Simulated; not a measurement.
Cubic Cu₃N

Calculation: r²SCANh (plane waves, PAW).

Run with plane-wave cutoff 520 eV, 6×6×6 k mesh, Fermi–Dirac smearing 0.01 eV, no spin polarisation, scalar-relativistic PAW data made under PBE.

Cell: measured lattice: a = 3.8070 Å, b = 3.8070 Å, c = 3.8070 Å, α = 90.00°, β = 90.00°, γ = 90.00°.

```json
{
 "band_gap": "0.82 eV (on the SCF k mesh) (indirect)",
 "smallest_direct_gap_on_the_k_points_sampled": "1.52 eV",
 "Γ–Γ gap": "4.15 eV"
}
```

Note: cell and atoms aren't relaxed at this level (pressure -1.5 GPa).

Static lattice: no zero-point or thermal effects.

The result took very roughly 3 core-minutes.

The program is a first-principles code.
